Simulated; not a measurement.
Input for the program: R-CAM-B3LYP/def2-TZVPPD on CH5N (SMILES CN). Files ending in .json are basis or fitting sets from the Basis Set Exchange.

Input:
```yaml
crystal:
  periodic: [false, false, false]
  atoms:
    - {symbol: C, position_ang: [-0.97873454, 0.27068684, 0.08908534]}
    - {symbol: N, position_ang: [0.42796626, 0.15752885, 0.47034665]}
    - {symbol: H, position_ang: [-1.23483001, -0.54924968, -0.58361660]}
    - {symbol: H, position_ang: [-1.12707285, 1.20073525, -0.46169034]}
    - {symbol: H, position_ang: [-1.68813673, 0.25599230, 0.92701826]}
    - {symbol: H, position_ang: [0.59615197, -0.70615524, 0.97161587]}
    - {symbol: H, position_ang: [0.69621165, 0.91703106, 1.08415675]}
basis:
  gaussian:
    orbitals: def2-TZVPPD.json
hamiltonian:
  xc: {name: CAM-B3LYP}
scf: {lower_state_search: off}
```

It printed:

```
WARN dft: RAYON_NUM_THREADS=2 ignored (pool sized by the plan → 2); use --threads N
Functional definition: CAM-B3LYP
these checks for a lower state are left out or cut short: stability, starts, cluster_reference, orbital_swaps, neighbouring_geometries, increment
integrals: 0.04 GiB planned
648 factors; their error is unknown
integrals: 0.08 GiB planned
233 factors; integrals over basis functions are off by at most 2.0e-5 eV
mean field: 0.59 GiB planned
mean field evaluation 1: about -2603.0266 eV, gradient 5.1e1 eV
mean field evaluation 2: about -2601.7977 eV, gradient 5.6e1 eV
mean field evaluation 4: about -2608.1903 eV, gradient 1.9e0 eV
mean field evaluation 8: about -2608.1972 eV, gradient 3.3e-2 eV
mean field evaluation 16: about -2608.1845 eV, gradient 9.4e-6 eV
mean field -2608.18448312 eV, -95.8490118636 hartree, gradient 9.4e-6 eV, S^2 0.000000; 0 other end points of the search recorded, 0 dependent functions left out
reference -2608.18458887 eV, -95.8490157498 hartree; 9, 9 occupied and 150, 150 virtual orbitals, 648 factors
Total energy: -2608.18458887 eV, -95.8490157498 hartree
Checks for a lower state left out: stability, starts, cluster_reference, orbital_swaps, neighbouring_geometries, increment
```

The run converged.

Cost: about 1.7 core-seconds (a rough figure).
